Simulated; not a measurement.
# SiGeCl⁺, triplet in cc-pVTZ: errors against RCCSDT(Q)

Geometry: that of the SiGeCl, quartet, kept fixed.

| atom | x (Å) | y (Å) | z (Å) |
| --- | --- | --- | --- |
| Cl | 0.0000 | -0.6971 | 1.6968 |
| Ge | 0.0000 | 0.6280 | -0.0462 |
| Si | 0.0000 | -0.7442 | -2.0224 |

Basis cc-pVTZ. Correlated methods freeze the noble-gas cores and the filled d shells of p-block atoms, which leaves 14 electrons in 87 orbitals. R marks a restricted (for open shells ROHF) determinant. Active spaces: valence = (14e, 12o) chosen from the atoms' valence shells. No spin–orbit coupling is included, and no scalar relativity.

Full CI isn't at hand for all of this; RCCSDT(Q) serves as the reference, and is uncertain by about the last step of the cluster series.

```
UHF ⟨S²⟩                          : 2.095
T1 diagnostic (RCCSD)             : 0.0324
largest doubles amplitude (RCCSD) : 0.071
```

Task: From what is known of these methods and the diagnostics, rank them by the size of their error in total energy against RCCSDT(Q) in cc-pVTZ, smallest first (an estimate: the text doesn't fix the numbers).
A. NEVPT2 (valence space)
B. CASSCF (valence space)
C. RCCSD
D. RCCSDT
E. RCCSD(T)

Result: D (3.3 kJ/mol), E (9.0 kJ/mol), C (60.2 kJ/mol), A (182.4 kJ/mol), B (831.3 kJ/mol).

All errors are against RCCSDT(Q) in cc-pVTZ. Within each family the higher level lies nearer, as is usual though not guaranteed.

Natural occupations of CASSCF (valence space) about the gap: 1.986 1.979 1.963 1.911 1.007 0.987 0.066 0.050 0.036 0.028; effectively unpaired electrons, Σ n²(2−n)², 2.07.

Run times: 74 timed runs behind this (inputs of 3 atoms) took 4.1 s to 4.2 min of wall time each (median 16 s), on 1 to 2 threads of AMD EPYC 7R13, plus one NVIDIA H100 GPU for 69 of the runs. The hosts and some GPUs were shared with other jobs. The program was a development build.
